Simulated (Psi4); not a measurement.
Noncovalent pair: HCl (SMILES Cl) (first 2 atoms) with HCl (SMILES Cl); geometry from B3LYP-D3(BJ)/def2-TZVP, rigid monomers moved along the line of their centres of mass till Cl1···H4 is 4.48 Å.
(charge 0, multiplicity 1):
```xyz
4

Cl     0.16152     0.47011     0.07032
H     -0.60972    -0.44580    -0.39279
Cl    -1.13251    -1.74266     5.20547
H     -0.71297    -1.09725     4.17256
```

Computed with SAPT0/jun-cc-pV(D+d)Z in Psi4.

Task: Which attractive term is largest, and how does the interaction split up?

Result: electrostatics -0.28, exchange 0.00, induction -0.01, dispersion -0.05, total -0.33 kcal/mol; the largest attraction is electrostatics.
